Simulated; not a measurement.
Cartesian coordinates in Å:
```
C 0.843 -0.025 0.486
C -0.092 0.003 -0.677
O 0.228 -0.006 -1.832
C -1.525 0.045 -0.315
N -2.634 0.078 -0.013
H 0.680 0.858 1.110
H 1.871 -0.056 0.131
H 0.627 -0.897 1.110
```

Charge 0, multiplicity 1.

List the PBE0/def2-TZVPP orbital energies in eV. (Estimate.)

Computed: Occupied: -523.75, -392.32, -282.39, -279.87, -279.27, -30.78, -26.24, -22.46, -19.06, -14.91, -13.79, -13.73, -12.41, -11.64, -11.27, -10.44, -10.40, -8.80. Lowest empty: -2.50, 0.27, 0.84, 1.62, 2.22, 2.85, 3.60, 3.96.
